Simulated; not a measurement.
Program: an electronic-structure code.

The input (input.yaml):

```yaml
crystal:
  periodic: [false, false, false]
  atoms:
    - { symbol: Si, position_ang: [0.402477, 0.054614, -0.181053] }
    - { symbol: O, position_ang: [0.309009, -0.252243, 1.444739] }
    - { symbol: Si, position_ang: [-0.552561, -0.498824, 2.838849] }
    - { symbol: H, position_ang: [-1.529065, -1.61327, 2.65567] }
    - { symbol: H, position_ang: [0.398485, -0.85067, 3.928695] }
    - { symbol: H, position_ang: [-1.296996, 0.740139, 3.213718] }
    - { symbol: H, position_ang: [1.829033, -0.025011, -0.597667] }
    - { symbol: H, position_ang: [-0.126982, 1.417347, -0.481611] }
    - { symbol: H, position_ang: [-0.391797, -0.952781, -0.945042] }
basis:
  gaussian: { orbitals: def2-SVP }
hamiltonian:
  xc: b3lyp
  dispersion: d4
neb:
  order_check: false
  images: 7
  f_tol: 0.05
  max_iterations: 8
  final_atoms:
    - { symbol: Si, position: [0.14673625, 0.13826994, -0.74837401] }
    - { symbol: O, position: [0.79325504, -0.21883799, 1.17323756] }
    - { symbol: Si, position: [-0.31187448, -0.50493234, 2.46262187] }
    - { symbol: H, position: [-1.03933751, -1.77459092, 2.22530807] }
    - { symbol: H, position: [0.52137207, -0.60979449, 3.69459275] }
    - { symbol: H, position: [-1.20745871, 0.66916452, 2.49929669] }
    - { symbol: H, position: [1.68190354, -0.59685021, 1.20956927] }
    - { symbol: H, position: [-0.38624118, 1.49891016, -0.2864183] }
    - { symbol: H, position: [-1.15675203, -0.58203767, -0.35353591] }
  initial_path: idpp
```

Command:

```bash
$ dft run input.yaml --threads 1 --pin off --max-ram 2048MiB --backend cpu --events-out ev --progress --plain --runs-dir out
```

What does the program answer?

The input was rejected before any iteration.

```
Error: 9 input errors — fix all and re-run
  1. invalid value for `neb.final_atoms`: atom 0 takes position alone, and under basis.gaussian position_ang alone
  2. invalid value for `neb.final_atoms`: atom 1 takes position alone, and under basis.gaussian position_ang alone
  3. invalid value for `neb.final_atoms`: atom 2 takes position alone, and under basis.gaussian position_ang alone
  4. invalid value for `neb.final_atoms`: atom 3 takes position alone, and under basis.gaussian position_ang alone
  5. invalid value for `neb.final_atoms`: atom 4 takes position alone, and under basis.gaussian position_ang alone
  6. invalid value for `neb.final_atoms`: atom 5 takes position alone, and under basis.gaussian position_ang alone
  7. invalid value for `neb.final_atoms`: atom 6 takes position alone, and under basis.gaussian position_ang alone
  8. invalid value for `neb.final_atoms`: atom 7 takes position alone, and under basis.gaussian position_ang alone
  9. invalid value for `neb.final_atoms`: atom 8 takes position alone, and under basis.gaussian position_ang alone
```

Time and hardware: the B3LYP-D4/def2-SVP path search behind this (9 atoms in its input) lasted 0.02 s of wall time on one thread of AMD EPYC 9R45 (Zen 5). The host was shared with other jobs. The program was a development build.
